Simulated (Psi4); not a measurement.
# MP2/6-311+G(d,p) run of AlNH5F (SMILES [NH3+][AlH2-][F])

What is the vertical ionisation energy of AlNH5F at MP2/6-311+G**? 

The calculation is run with Psi4 1.11.

1 further run of the same task is left out (set aside as unsound or not needed).

## (1) The system as given

AlNH5F: 8 atoms, total charge 0, spin state singlet. As SMILES, `[NH3+][AlH2-][F]`. Geometry: a GFN2-xTB relaxation, a rough one for these elements and not checked as a minimum.

Bond lengths: N1–Al2 2.077 Å, Al2–F3 1.661 Å, N1–H4 1.018 Å, N1–H5 1.015 Å, N1–H6 1.018 Å, Al2–H7 1.544 Å, Al2–H8 1.544 Å. Some angles: N1–Al2–F3 94.4°, N1–Al2–H7 100.8°, N1–Al2–H8 100.7°, F3–Al2–H7 116.7°, F3–Al2–H8 116.6°, Al2–N1–H4 108.1°, Al2–N1–H5 115.4°, Al2–N1–H6 108.1°, H7–Al2–H8 119.9°, H4–N1–H5 108.5°.

## (2) The energy at MP2/6-311+G(d,p)

calc.in

```
memory 1600 MB

molecule {
  0 1
  N     -1.08740510     1.46818492    -0.43063079
  Al     1.07954384    -1.69640714     0.39926134
  F      3.34935058    -0.06687741     1.82891474
  H     -0.01511781     2.66748071    -1.48694990
  H     -2.72269850     1.12287526    -1.37163881
  H     -1.50905969     2.35469324     1.22458032
  H      1.66116375    -2.67749625    -2.28639854
  H     -0.75577707    -3.17247222     2.12284274
  units au
  symmetry c1
}

set basis 6-311+G**
set puream true
set e_convergence 1e-09
set d_convergence 1e-08
set scf_type pk
set num_frozen_docc 7
set mp2_type conv

energy('mp2')
```

Command:

```sh
$ psi4 calc.in calc.out -n 1
```

calc.out:

```text
[...]
  Running in c1 symmetry.
[...]
  Nuclear repulsion =  113.154960779147828
[...]
  Multiplicity = 1
[...]
  Nalpha       = 17
  Nbeta        = 17
[...]
    Number of basis functions: 104
[...]
   @RHF iter   1:  -398.74987034046814   -9.61989e-01   5.27238e-03 ADIIS/DIIS
[...]
   @RHF iter  11:  -398.87293260863885   -1.30740e-12   2.29877e-09 DIIS
[...]
    Orbital Energies [Eh]
    ---------------------
    Doubly Occupied:
       1A    -58.439957     2A    -26.211103     3A    -15.638440
       4A     -4.852264     5A     -3.168824     6A     -3.168241
       7A     -3.166919     8A     -1.500507     9A     -1.242262
      10A     -0.728781    11A     -0.725439    12A     -0.653447
      13A     -0.598932    14A     -0.586992    15A     -0.568776
      16A     -0.465141    17A     -0.401778
[...]
  @RHF Final Energy:  -398.87293260863885
   => Energetics <=
    Nuclear Repulsion Energy =            113.1549607791478280
    One-Electron Energy =                -779.8201774703150022
    Two-Electron Energy =                 267.7922840825283402
    Total Energy =                       -398.8729326086388483
[...]
 Multipole Moments:
 ------------------------------------------------------------------------------------
     Multipole            Electronic (a.u.)      Nuclear  (a.u.)        Total (a.u.)
 ------------------------------------------------------------------------------------
 L = 1.  Multiply by 2.5417464519 to convert [e a0] to [Debye]
 Dipole X            :          3.9974832           -5.5561074           -1.5586242
 Dipole Y            :         -0.2084752            1.6096815            1.4012063
 Dipole Z            :          2.1647143           -2.8627962           -0.6980819
 Magnitude           :                                                    2.2090737
[...]
	SCS-MP2 Total Energy (a.u.)        :  -399.35679385422054
	SOS-MP2 Total Energy (a.u.)        :  -399.31888418454616
	SCSN-MP2 Total Energy (a.u.)       :  -399.07309566451943
[...]
	SOS-PI-MP2 Total Energy (a.u.)     :  -399.39320944719742
[...]
	MP2 Total Energy (a.u.)            :  -399.35828793091798
[...]
```

Run time: 6.6 s. Hardware: 1 thread of Intel Xeon Platinum 8559C (Emerald Rapids), shared host; peak memory 0.67 GiB.

## (3) The doublet cation

input.json

```json
{
  "schema_name": "qcschema_input",
  "schema_version": 1,
  "molecule": {
    "schema_name": "qcschema_molecule",
    "schema_version": 2,
    "symbols": ["N", "Al", "F", "H", "H", "H", "H", "H"],
    "geometry": [-1.0874051, 1.46818492, -0.43063079, 1.07954384, -1.69640714, 0.39926134, 3.34935058, -0.06687741, 1.82891474, -0.01511781, 2.66748071, -1.4869499, -2.7226985, 1.12287526, -1.37163881, -1.50905969, 2.35469324, 1.22458032, 1.66116375, -2.67749625, -2.28639854, -0.75577707, -3.17247222, 2.12284274],
    "molecular_charge": 1,
    "molecular_multiplicity": 2,
    "fix_symmetry": "c1",
    "fix_com": true,
    "fix_orientation": true
  },
  "driver": "energy",
  "model": {
    "method": "mp2",
    "basis": "6-311+G**"
  },
  "keywords": {
    "reference": "uhf",
    "puream": true,
    "e_convergence": 1e-09,
    "d_convergence": 1e-08,
    "scf_type": "pk",
    "num_frozen_docc": 7,
    "mp2_type": "conv",
    "maxiter": 200
  }
}
```

Command:

```sh
$ psi4 --qcschema input.json -n 1 --memory 1600MB
```

stdout:

```text
[...]
  Running in c1 symmetry.
[...]
  Nuclear repulsion =  113.154960779147828
[...]
  Multiplicity = 2
[...]
  Nalpha       = 17
  Nbeta        = 16
[...]
    Number of basis functions: 104
[...]
   @UHF iter   1:  -398.36491243526081   -5.77038e-01   5.24112e-03 DIIS/ADIIS
[...]
   @UHF iter  17:  -398.51058743872989   -5.51381e-12   5.53436e-09 DIIS
[...]
   @S^2 Observed:                8.226579690E-01
[...]
    Orbital Energies [Eh]
    ---------------------
    Alpha Occupied:
       1A    -58.733109     2A    -26.425159     3A    -15.826798
       4A     -5.142736     5A     -3.464113     6A     -3.457607
       7A     -3.456529     8A     -1.710929     9A     -1.428007
      10A     -0.913320    11A     -0.912736    12A     -0.909852
      13A     -0.820681    14A     -0.815577    15A     -0.801762
      16A     -0.777034    17A     -0.745555
    Alpha Virtual:
      18A     -0.110793    19A     -0.082885    20A     -0.079588
      21A     -0.067853    22A     -0.047406    23A     -0.022463
      24A     -0.005689    25A      0.004045    26A      0.015453
[...]
  @UHF Final Energy:  -398.51058743872989
   => Energetics <=
    Nuclear Repulsion Energy =            113.1549607791478280
    One-Electron Energy =                -771.6643632474065271
    Two-Electron Energy =                 259.9988150295288278
    Total Energy =                       -398.5105874387298854
  UHF NO Occupations:
  HONO-2 :   15  A 1.9998579
  HONO-1 :   16  A 1.9632028
[...]
 Multipole Moments:
 ------------------------------------------------------------------------------------
     Multipole            Electronic (a.u.)      Nuclear  (a.u.)        Total (a.u.)
 ------------------------------------------------------------------------------------
 L = 1.  Multiply by 2.5417464519 to convert [e a0] to [Debye]
 Dipole X            :        -34.2282942           33.2249001           -1.0033941
 Dipole Y            :         11.2973715          -12.0828143           -0.7854428
 Dipole Z            :        -17.4660863           16.8386504           -0.6274359
 Magnitude           :                                                    1.4203507
[...]
	SCS-MP2 Total Energy (a.u.)        :  -398.97221877083837
	SOS-MP2 Total Energy (a.u.)        :  -398.93427297873893
	SCSN-MP2 Total Energy (a.u.)       :  -398.71094122101471
[...]
	SOS-PI-MP2 Total Energy (a.u.)     :  -399.00488723540712
[...]
	MP2 Total Energy (a.u.)            :  -398.97749609836893
[...]
```

The result, in JSON:

```text
{
 "driver": "energy",
 "model": {
  "method": "mp2",
  "basis": "6-311+G**"
 },
 "success": true,
 "return_result": -398.97749609836893,
 "properties": {
  "calcinfo_nbasis": 104,
  "calcinfo_nmo": 104,
  "calcinfo_nalpha": 17,
  "calcinfo_nbeta": 16,
  "calcinfo_natom": 8,
  "nuclear_repulsion_energy": 113.15496077914783,
  "return_energy": -398.97749609836893,
  "scf_one_electron_energy": -771.6643632474065,
  "scf_two_electron_energy": 259.9988150295288,
  "scf_dipole_moment": [-1.0033941153806225, -0.7854428011702907, -0.6274359197882013],
  "scf_total_energy": -398.5105874387299,
  "scf_iterations": 17,
  "mp2_same_spin_correlation_energy": -0.11383737629817536,
  "mp2_opposite_spin_correlation_energy": -0.35307128334087384,
  "mp2_singles_energy": 0.0,
  "mp2_doubles_energy": -0.46690865963904915,
  "mp2_correlation_energy": -0.4669086596390457,
  "mp2_total_energy": -398.97749609836893
 }
}
```

It took 8.4 s on 1 thread of Intel Xeon Platinum 8559C (Emerald Rapids), shared host; peak memory 0.67 GiB.

## (4) Outcome

Level: MP2/6-311+G**, 7 core orbitals frozen.

| quantity | value |
| --- | --- |
| singlet AlNH5F: total energy | -399.35829 Eh |
| singlet AlNH5F: HOMO energy (Hartree–Fock orbitals) | -10.93 eV |
| singlet AlNH5F: LUMO energy (Hartree–Fock orbitals) | 1.06 eV |
| singlet AlNH5F: HOMO–LUMO gap (Hartree–Fock orbitals) | 11.99 eV |
| singlet AlNH5F: correlation energy (7 core orbitals frozen) | -485.4 mEh |
| doublet cation: total energy | -398.97750 Eh |
| doublet cation: HOMO energy (Hartree–Fock orbitals) (highest over α and β) | -17.57 eV |
| doublet cation: LUMO energy (Hartree–Fock orbitals) (lowest over α and β) | -8.86 eV |
| doublet cation: correlation energy (7 core orbitals frozen) | -466.9 mEh |
| doublet cation: ⟨S²⟩ of the reference determinant | 0.823 |
| vertical ionisation energy (to the doublet cation) | 10.362 eV |

In words: Removing an electron at fixed nuclei costs 10.36 eV (239 kcal/mol).
